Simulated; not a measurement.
**CClSi−: geometry optimisation**

Aim: relax CClSi− at this level.

The runs use an electronic-structure code; RKS B3LYP-D4/def2-TZVPD.

## (1) Starting geometry

SMILES `[Si-]#CCl`, 3 atoms, charge -1, spin multiplicity 1.

Atoms are counted from 1 here; the program's logs count them from 0.

Bond lengths: Si1–C2 1.668 Å, C2–Cl3 1.729 Å. Angles: Si1–C2–Cl3 179.9°.

Geometry (Å):

```xyz
3
CClSi
Si    0.5282    1.5364    0.4596
C     0.0058    0.0188    0.0053
Cl   -0.5341   -1.5553   -0.4649
```

## (2) Relaxation

input.yaml reads:

```yaml
crystal:
  periodic: [false, false, false]
  atoms:
    - { symbol: Si, position_ang: [0.528234, 1.53644, 0.459563] }
    - { symbol: C, position_ang: [0.005824, 0.018836, 0.005316] }
    - { symbol: Cl, position_ang: [-0.534058, -1.555276, -0.464869] }
total_charge: -1
basis:
  gaussian: { orbitals: def2-TZVPD }
hamiltonian:
  xc: { name: B3LYP }
  dispersion: d4
output:
  forces: true
relax:
  f_tol: 0.003
  max_steps: 120
```

Started as:

```sh
dft run input.yaml --threads 1 --pin off --max-ram 2560MiB --backend cpu --events-out ev --progress --plain --runs-dir out
```

Standard output:

```text
Warning: RAYON_NUM_THREADS=1 ignored (pool sized by the plan → 1); use --threads N
The last accepted step is kept in <dir> (removed where the run ends without a failure and the disk answers)
Engine: dft, aarch64-unknown-linux-gnu
Functional definition: B3LYP
  parameter a0 = 0.2
  parameter ax = 0.72
  parameter ac = 0.81
  exchange = (1 - a0 - ax)*slater_x + ax*b88_x + a0*exact_x
  correlation = (1 - ac)*vwn_rpa_c + ac*lyp_c
759 factors; their error is unknown
mean field evaluation 1: about -21433.2152 eV, gradient 3.9e1 eV
mean field evaluation 2: about -21424.2402 eV, gradient 6.8e1 eV
mean field evaluation 4: about -21436.5400 eV, gradient 1.9e1 eV
mean field evaluation 8: about -21437.5970 eV, gradient 8.7e-2 eV
mean field evaluation 16: about -21437.5970 eV, gradient 2.7e-5 eV
mean field -21437.59699300 eV, -787.8171585675 hartree, gradient 2.7e-5 eV, S^2 0.000000; 0 other end points of the search recorded, 0 dependent functions left out
the calculation of the forces begins
reference -21437.59720732 eV, -787.8171664436 hartree; 19, 19 occupied and 107, 107 virtual orbitals, 759 factors
relax step   1: F+E_penalty+E_count = -21437.74932233 eV  Δ(F+E_penalty+E_count) = +0.000e0 eV  max|allowed force component| = 8.665e-1 eV/Å  Δτ_max = 0.0000 Å  (32 SCF iters, accepted)
these checks for a lower state are left out or cut short: starts, cluster_reference, orbital_swaps, neighbouring_geometries, increment
759 factors; their error is unknown
mean field -21437.60845718 eV, -787.8175798686 hartree, gradient 1.3e-5 eV, S^2 0.000000; 0 other end points of the search recorded, 0 dependent functions left out
the calculation of the forces begins
reference -21437.60867131 eV, -787.8175877377 hartree; 19, 19 occupied and 107, 107 virtual orbitals, 759 factors
relax step   2: F+E_penalty+E_count = -21437.76138553 eV  Δ(F+E_penalty+E_count) = -1.206e-2 eV  max|allowed force component| = 4.068e-1 eV/Å  Δτ_max = 0.0116 Å  (35 SCF iters, accepted)
these checks for a lower state are left out or cut short: starts, cluster_reference, orbital_swaps, neighbouring_geometries, increment
759 factors; their error is unknown
mean field evaluation 32: about -21437.6120 eV, gradient 1.2e-5 eV
mean field -21437.61201166 eV, -787.8177104930 hartree, gradient 1.2e-5 eV, S^2 0.000000; 0 other end points of the search recorded, 0 dependent functions left out
the calculation of the forces begins
reference -21437.61222558 eV, -787.8177183546 hartree; 19, 19 occupied and 107, 107 virtual orbitals, 759 factors
relax step   3: F+E_penalty+E_count = -21437.76560808 eV  Δ(F+E_penalty+E_count) = -4.223e-3 eV  max|allowed force component| = 4.980e-2 eV/Å  Δτ_max = 0.0121 Å  (35 SCF iters, accepted)
these checks for a lower state are left out or cut short: starts, cluster_reference, orbital_swaps, neighbouring_geometries, increment
759 factors; their error is unknown
mean field -21437.61203905 eV, -787.8177114999 hartree, gradient 6.4e-5 eV, S^2 0.000000; 0 other end points of the search recorded, 0 dependent functions left out
the calculation of the forces begins
reference -21437.61225300 eV, -787.8177193624 hartree; 19, 19 occupied and 107, 107 virtual orbitals, 759 factors
relax step   4: F+E_penalty+E_count = -21437.76563295 eV  Δ(F+E_penalty+E_count) = -2.486e-5 eV  max|allowed force component| = 9.470e-4 eV/Å  Δτ_max = 0.0006 Å  (26 SCF iters, accepted)
759 factors; their error is unknown
mean field -21437.61203905 eV, -787.8177114999 hartree, gradient 6.4e-5 eV, S^2 0.000000; 1 other end points of the search recorded, 0 dependent functions left out
the calculation of the forces begins
reference -21437.61225300 eV, -787.8177193624 hartree; 19, 19 occupied and 107, 107 virtual orbitals, 759 factors
Total energy: -21437.76584689 eV, -787.8233638338 hartree
Atom 0 at     0.520740     1.515223     0.453119 Å, force    -0.000219     0.000546    -0.000037 eV/Å
Atom 1 at     0.006720     0.020282     0.005945 Å, force     0.000473    -0.000947     0.000110 eV/Å
Atom 2 at    -0.527460    -1.535505    -0.459054 Å, force    -0.000253     0.000401    -0.000073 eV/Å
Dipole moment:    -0.213916    -0.623235    -0.186239 e Å
```

Run time: 14 s. Hardware: 1 thread of Arm Neoverse V2, shared host; peak memory 0.2 GiB.

Step by step:

| step | energy from step 1 (eV) | largest force component (eV/Å) |
| --- | --- | --- |
| 1 | 0.0000 | 0.8665 |
| 2 | -0.0121 | 0.4068 |
| 3 | -0.0163 | 0.0498 |
| 4 | -0.0163 | 0.0009 |

Close pairs (by a distance rule), those that changed most:

| bond | before (Å) | after (Å) | change (Å) |
| --- | --- | --- | --- |
| Si1–C2 | 1.668 | 1.643 | -0.025 |
| C2–Cl3 | 1.729 | 1.709 | -0.020 |

## (3) Outcome

| quantity | value |
| --- | --- |
| energy gained | 0.0163 eV |
| root mean square move | 0.018 Å |

What this shows: Bond lengths: Si1–C2 1.643 Å, C2–Cl3 1.709 Å. Angles: Si1–C2–Cl3 180.0°. No frequencies were computed here.
